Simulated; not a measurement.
**Relaxing TeIrS3**

Method: DFT PBE, scalar-relativistic, plane waves, PAW. Cutoff 420 eV, Γ-centred k mesh, Gaussian smearing, no spin polarisation in the final step.

The start puts TeIrS3 on the cubic perovskite structure type (Pm-3m, No. 221), with Te in place of Sr, Ir in place of Ti, S in place of O, at a guessed volume.

```
Te Ir S
1.0
     4.69878    0.00000    0.00000
     0.00000    4.69878    0.00000
     0.00000    0.00000    4.69878
Te Ir S
1 1 3
Direct
  0.00000 0.00000 0.00000
  0.50000 0.50000 0.50000
  0.00000 0.50000 0.50000
  0.50000 0.00000 0.50000
  0.50000 0.50000 0.00000
```

Cell and atoms relax at zero pressure; the relaxation can't lower the symmetry of the start.

Formation energies are uncorrected and refer to the elements' standard structures at the same level.

(1) What does it relax into?

(2) What are its volume, energy, density and gap?

Results:

(1) It keeps Pm-3m (No. 221). The result still has the cubic perovskite structure. Conventional cell: a = 4.660 Å. Te is coordinated by 12 S at 3.30 Å; around Ir lie 6 S at 2.33 Å; S is coordinated by 2 Ir at 2.33 Å.

```xyz
5
Lattice="4.6598 0.0000 0.0000 0.0000 4.6598 0.0000 0.0000 0.0000 4.6598" Properties=species:S:1:pos:R:3 pbc="T T T"
Te    0.0000    0.0000    0.0000
Ir    2.3299    2.3299    2.3299
S     0.0000    2.3299    2.3299
S     2.3299    0.0000    2.3299
S     2.3299    2.3299    0.0000
```

(2) The volume per atom is 20.24 Å³ and the density is 6.83 g/cm³. The energy over the elements is 0.43 eV/atom and the gap on the 8×8×8 mesh is 0 eV (a metal).

The final run used a 8×8×8 mesh on its 5-atom cell and 0.10 eV smearing. For metals, differences of a few meV/atom aren't resolved. Spin–orbit coupling is left out. A later test with randomly moved atoms lowered the energy by 344 meV/atom on a coarse mesh, so it isn't stable against such moves and is likely a saddle point held by symmetry. 

Cost: 5 runs of about 18 core-minutes in all, on Arm Neoverse V1 (shared hosts).